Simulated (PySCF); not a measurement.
# A workflow on C3H4O (SMILES CC#CO)

We compute a structure relaxation (HF/CRENBL), then vibrational wavenumbers, then the energy (MP2/aug-pc-1), then quasiparticle energies (G0W0/def2-TZVPP) of C3H4O. 

The calculation is run with PySCF 2.14.0.

## 1. The structure to begin with

C3H4O has 8 atoms, charge 0, and is taken as a singlet. As SMILES, `CC#CO`. The shape comes from a force field and isn't a relaxed structure. The run starts from this shape.

Bond lengths: C1–C2 1.404 Å, C2–C3 1.181 Å, C3–O4 1.364 Å, C1–H5 1.141 Å, C1–H6 1.141 Å, C1–H7 1.108 Å, O4–H8 0.993 Å. Angles: C1–C2–C3 179.1°, C2–C3–O4 174.4°, C2–C1–H5 112.4°, C2–C1–H6 113.2°, C2–C1–H7 114.8°, C3–O4–H8 104.4°, H5–C1–H6 103.8°, H5–C1–H7 106.4°, H6–C1–H7 105.3°.

## 2. A geometry optimisation at HF/CRENBL (density fitting, core potential) (run 1)

Input file job.py:

```python
from pyscf import gto
from pyscf.geomopt.geometric_solver import kernel as optimise

mol = gto.Mole()
mol.atom = '''
C     -0.348100     1.202300    -0.516700
C      0.106100    -0.011000     0.023300
C      0.499500    -1.033500     0.464200
O      1.074000    -2.159400     0.976300
H     -1.141600     1.050200    -1.322700
H     -0.865100     1.870900     0.250200
H      0.441000     1.834100    -0.969400
H      0.326400    -2.810700     1.039000
'''
mol.verbose = 3
mol.basis = 'crenbl'
mol.max_memory = 1860
mol.ecp = {'C': 'crenbl', 'O': 'crenbl'}
mol.build()

calc0 = mol.RHF()
calc0 = calc0.density_fit()
converged, mol_eq = optimise(calc0, maxsteps=100)
print('converged:', converged)
print(mol_eq.tostring())

calc0.reset(mol_eq)
mol = mol_eq
calc0.kernel()
etot = calc0.e_tot
print(f'total energy: {etot:.8f} hartree')
```

The run is started by

```bash
$ OMP_NUM_THREADS=1 python job.py
```

The log of the run:

```text
maxiter                   100
----------------------------------------------------------
Custom engine selected.
Bonds will be generated from interatomic distances less than 1.20 times sum of covalent radii
24 internal coordinates being used (instead of 24 Cartesians)
Internal coordinate system (atoms numbered from 1):
Distance 1-2
Distance 1-5
Distance 1-6
Distance 1-7
Distance 2-3
Distance 3-4
Distance 4-8
Angle 2-1-5
Angle 2-1-6
Angle 2-1-7
Angle 5-1-6
Angle 5-1-7
Angle 6-1-7
Angle 3-4-8
LinearAngleX 1-2-3
LinearAngleY 1-2-3
LinearAngleX 2-3-4
LinearAngleY 2-3-4
Dihedral 5-1-4-8
Dihedral 6-1-4-8
Dihedral 7-1-4-8
Translation-X 1-8
Translation-Y 1-8
Translation-Z 1-8
Rotation-A 1-8
Rotation-B 1-8
Rotation-C 1-8
> ===== Optimization Info: ====
> Job type: Energy minimization
> Maximum number of optimization cycles: 100
> Initial / maximum trust radius (Angstrom): 0.100 / 0.300
> Convergence Criteria:
> Will converge when all 5 criteria are reached:
>  |Delta-E| < 1.00e-06
[... 17 lines left out ...]
WARN: Even tempered Gaussians are generated as DF auxbasis for  H O C
[... 11 lines left out ...]
Step    0 : Gradient = 4.565e-02/8.993e-02 (rms/max) Energy = -34.3669110174
[... 13 lines left out ...]
converged SCF energy = -34.3777999326342
[... 23 lines left out ...]
converged SCF energy = -34.3783390320579
[... 23 lines left out ...]
converged SCF energy = -34.3783740589442
[... 23 lines left out ...]
converged SCF energy = -34.3783751290353
[... 21 lines left out ...]
WARN: Even tempered Gaussians are generated as DF auxbasis for  H O C

converged SCF energy = -34.3783753143833
--------------- DFRHF_Scanner gradients ---------------
         x                y                z
0 C     0.0000127420     0.0000334512    -0.0000400663
1 C    -0.0000774608    -0.0000391869     0.0000754517
2 C     0.0000835111     0.0000103801    -0.0000542903
[... 4 lines of this table left out ...]
7 H     0.0000220973     0.0000286752    -0.0000151688
----------------------------------------------
cycle 6: E = -34.3783753144  dE = -1.85348e-07  norm(grad) = 0.000182015
Step    5 : Displace = 3.677e-04/6.914e-04 (rms/max) Trust = 3.000e-01 (+) Grad = 6.435e-05/1.150e-04 (rms/max) E (change) = -34.3783753144 (-1.853e-07) Quality = 1.471
Hessian Eigenvalues: 2.28904e-02 4.99976e-02 4.99999e-02 ... 5.21827e-01 5.74399e-01 1.15044e+00
Converged! =D

converged: True
C          -0.38468245        1.25600923       -0.53401625
C           0.10712784       -0.01417509        0.01987327
C           0.48952011       -1.04495548        0.46234034
[... 4 lines of this table left out ...]
H           0.39927867       -2.87415404        1.08004174

WARN: Even tempered Gaussians are generated as DF auxbasis for  H O C

converged SCF energy = -34.3783753143958
total energy: -34.37837531 hartree
```

Wall time 9.6 s (1 thread of Intel Xeon Platinum 8259CL at 2.50GHz (Skylake/Cascade Lake), shared host); peak memory 0.21 GiB.

Step by step:

```csv
step,energy from the first frame kept (eV),largest force (eV/Å)
0,0.0000,4.6243
1,-0.2963,0.8638
2,-0.3110,0.2029
3,-0.3119,0.0241
4,-0.3120,0.0095
5,-0.3120,0.0059
```

After the run. Bond lengths: C1–C2 1.470 Å, C2–C3 1.185 Å, C3–O4 1.330 Å, C1–H5 1.088 Å, C1–H6 1.088 Å, C1–H7 1.088 Å, O4–H8 0.954 Å. Angles: C1–C2–C3 179.2°, C2–C3–O4 175.3°, C2–C1–H5 111.0°, C2–C1–H6 111.3°, C2–C1–H7 110.6°, C3–O4–H8 114.6°, H5–C1–H6 108.0°, H5–C1–H7 107.8°, H6–C1–H7 107.9°.

## 3. The harmonic vibrations at HF/CRENBL (density fitting, core potential) (run 2)

Input file job.py:

```python
from pyscf import gto, symm
from pyscf.hessian import thermo

mol = gto.M(
    atom='''
C     -0.700074     1.795158    -0.781221
C     -0.208264     0.524974    -0.227332
C      0.174128    -0.505806     0.215135
O      0.702305    -1.617752     0.719034
H     -1.434892     1.620009    -1.564817
H     -1.166540     2.408047    -0.012436
H      0.118515     2.366468    -1.214640
H      0.083887    -2.335005     0.832837
''',
    ecp={'C': 'crenbl', 'O': 'crenbl'},
    spin=0,
    max_memory=1860,
    verbose=3,
    basis='crenbl',
)

myscf = mol.RHF()
myscf = myscf.density_fit()
myscf.kernel()

energy = myscf.e_tot
print('E(%s) = %.9f' % ('HF', energy))
hess = myscf.Hessian().kernel()
modes = thermo.harmonic_analysis(mol, hess)
thermo.dump_normal_mode(mol, modes)
symm.geom.TOLERANCE = 1e-3  # for the symmetry number
th = thermo.thermo(myscf, modes['freq_au'], 1200, 101325)
thermo.dump_thermo(mol, th)
```

The run is started by

```bash
$ OMP_NUM_THREADS=1 python job.py
```

The log of the run:

```text
WARN: Even tempered Gaussians are generated as DF auxbasis for  C H O

converged SCF energy = -34.3783753144183
[... 87 lines left out ...]
Gibbs free energy [Eh] -34.46112
```

Run time: 15 s. Hardware: 1 thread of Intel Xeon Platinum 8259CL at 2.50GHz (Skylake/Cascade Lake), shared host; peak memory 0.37 GiB.

## 4. A single-point energy at MP2/aug-pc-1 (density fitting with aug-cc-pvtz-jkfit, C-PCM cyclohexane) (run 3)

Input file job.py:

```python
from pyscf import gto, mp, solvent

mol = gto.M(
    atom='''
C     -0.384682     1.256009    -0.534016
C      0.107128    -0.014175     0.019873
C      0.489520    -1.044955     0.462340
O      1.017697    -2.156901     0.966239
H     -1.119500     1.080860    -1.317612
H     -0.851148     1.868898     0.234769
H      0.433907     1.827319    -0.967435
H      0.399279    -2.874154     1.080042
''',
    charge=0,
    verbose=4,
    basis='aug-pc-1',
    max_memory=1860,
)

hf = mol.RHF()
hf = hf.density_fit(auxbasis='aug-cc-pvtz-jkfit')
hf = hf.PCM()
hf.with_solvent.method = 'C-PCM'
hf.with_solvent.eps = 2.0165
hf.kernel()

pt = mp.MP2(hf, frozen=4).run()
etot = pt.e_tot
print('E(%s) = %.9f' % ('MP2', etot))
```

The run is started by

```bash
$ OMP_NUM_THREADS=1 python job.py
```

The log of the run:

```text
PySCF version 2.14.0

[... 38 lines left out ...]
WARN: PCM is an experimental feature. It is still in testing.
[... 14 lines left out ...]
Solvent Energy = -0.00654530617410765
[... 7 lines left out ...]
Solvent Energy = -0.00500490181865598
[... 7 lines left out ...]
Solvent Energy = -0.00497448812323103
[... 7 lines left out ...]
Solvent Energy = -0.00497728589286175
[... 7 lines left out ...]
Solvent Energy = -0.00497766107085547
[... 7 lines left out ...]
Solvent Energy = -0.00497739758983022
[... 5 lines left out ...]
converged SCF energy = -190.677319322507
[... 1 line left out ...]
******** <class 'pyscf.mp.dfmp2.DFRMP2'> ********
nocc = 11, nmo = 124
frozen orbitals 4
E(DFRMP2) = -191.273388265967  E_corr = -0.596068943459907
E(SCS-DFRMP2) = -191.261174539865  E_corr = -0.583855217358066
E_corr(same-spin) = -0.151647132454409
E_corr(oppo-spin) = -0.444421811005497
E(MP2) = -191.273388266
```

Wall time 29 s (1 thread of Intel Xeon Platinum 8259CL at 2.50GHz (Skylake/Cascade Lake), shared host); peak memory 0.43 GiB.

## 5. Quasiparticle energies at G0W0/def2-TZVPP (sfX2C) (run 4)

Input file start.xyz:

```xyz
8

C     -0.384682     1.256009    -0.534016
C      0.107128    -0.014175     0.019873
C      0.489520    -1.044955     0.462340
O      1.017697    -2.156901     0.966239
H     -1.119500     1.080860    -1.317612
H     -0.851148     1.868898     0.234769
H      0.433907     1.827319    -0.967435
H      0.399279    -2.874154     1.080042
```

Input file input.py:

```python
# CC#CO
from pyscf import gto, gw

mol = gto.M(
    atom='start.xyz',
    basis='def2-tzvpp',
    charge=0,
    max_memory=1860,
    verbose=4,
    spin=0,
)

hf = mol.RHF()
hf = hf.sfx2c1e()
hf.kernel()

energy = hf.e_tot
print('Final energy', energy)

nocc = mol.nelec[0]
orbs = list(range(max(0, nocc - 2), min(mol.nao, nocc + 2)))
mygw = gw.GW(hf, freq_int='ac')
mygw.orbs = orbs
mygw.kernel()
print('orbital   mean field (eV)   quasiparticle (eV)')
for p in orbs:
    print('%4d %12.4f %12.4f' % (p + 1, hf.mo_energy[p] * 27.211386, mygw.mo_energy[p] * 27.211386))
```

The run is started by

```bash
$ OMP_NUM_THREADS=1 python input.py
```

The log of the run:

```text
PySCF version 2.14.0

[... 70 lines left out ...]
converged SCF energy = -190.882208645328
Final energy -190.88220864532772

******** <class 'pyscf.gw.gw_ac.GWAC'> ********
method = GWAC
GW nocc = 15, nvir = 165
frozen orbitals = None
off-diagonal self-energy = False
GW density matrix = False
density-fitting for exchange = False
outcore for self-energy= False
broadening parameter = 5.000e-03
number of grids = 100
analytic continuation method = pade
imaginary frequency cutoff = 5.0
Pade points = 18
Pade step ratio = 0.667
use perturbative linearized QP eqn = False
QPE max iter = 100
QPE tolerance = 1.0e-06

Starting get_sigma_diag main loop with 100 frequency points.
   0    1    2    3    4    5    6    7    8    9   10   11
  12   13   14   15   16   17   18   19   20   21   22   23
  24   25   26   27   28   29   30   31   32   33   34   35
  36   37   38   39   40   41   42   43   44   45   46   47
  48   49   50   51   52   53   54   55   56   57   58   59
  60   61   62   63   64   65   66   67   68   69   70   71
  72   73   74   75   76   77   78   79   80   81   82   83
  84   85   86   87   88   89   90   91   92   93   94   95
  96   97   98   99
Finished get_sigma_diag main loop.

WARN: GW QP energies may not be sorted from min to max

orbital   mean field (eV)   quasiparticle (eV)
  14     -10.2572     -10.4045
  15      -9.8155      -9.8787
  16       3.3518       2.7081
  17       4.0158       3.4179
```

Run time: 24 s. Hardware: 1 thread of Intel Xeon Platinum 8259CL at 2.50GHz (Skylake/Cascade Lake), shared host; peak memory 1.3 GiB.

## 6. Summary of results

| quantity | value |
| --- | --- |
| run 1, HF/CRENBL: total energy at the end | -34.37838 Eh |
| run 1, HF/CRENBL: dipole moment | 2.07 D |
| run 1, HF/CRENBL: HOMO energy | -9.90 eV |
| run 1, HF/CRENBL: LUMO energy | 3.67 eV |
| run 1, HF/CRENBL: HOMO–LUMO gap | 13.57 eV |
| run 2, HF/CRENBL: lowest harmonic wavenumber | 12i cm⁻¹ (imaginary) |
| run 2, HF/CRENBL: highest harmonic wavenumber | 3996 cm⁻¹ |
| run 3, MP2/aug-pc-1: total energy | -191.27339 Eh |
| run 3, MP2/aug-pc-1: dipole moment (Hartree–Fock density) | 1.66 D |
| run 3, MP2/aug-pc-1: HOMO energy (Hartree–Fock orbitals) | -9.94 eV |
| run 3, MP2/aug-pc-1: LUMO energy (Hartree–Fock orbitals) | 0.78 eV |
| run 3, MP2/aug-pc-1: HOMO–LUMO gap (Hartree–Fock orbitals) | 10.72 eV |
| run 3, MP2/aug-pc-1: correlation energy (4 core orbitals frozen) | -596.1 mEh |
| run 3, MP2/aug-pc-1: solvent term in the energy | -13.1 kJ/mol |
| run 4, G0W0/def2-TZVPP: ground-state or mean-field energy | -190.88221 Eh |
| run 4, G0W0/def2-TZVPP: dipole moment (Hartree–Fock density) | 1.54 D |
| run 4, G0W0/def2-TZVPP: HOMO energy (Hartree–Fock orbitals) | -9.82 eV |
| run 4, G0W0/def2-TZVPP: LUMO energy (Hartree–Fock orbitals) | 3.35 eV |
| run 4, G0W0/def2-TZVPP: HOMO–LUMO gap (Hartree–Fock orbitals) | 13.17 eV |
| run 4, G0W0/def2-TZVPP: quasiparticle HOMO | -9.88 eV |
| run 4, G0W0/def2-TZVPP: quasiparticle LUMO | 2.71 eV |

The optimisation (run 1, HF/CRENBL) took 5 steps and changed the energy by -0.312 eV. 1 mode is imaginary (lowest 12i cm⁻¹); so small a value may be numerical noise or a very soft motion. Mulliken charges (run 2, HF/CRENBL) run from -0.46 on C1 to +0.41 on H8.
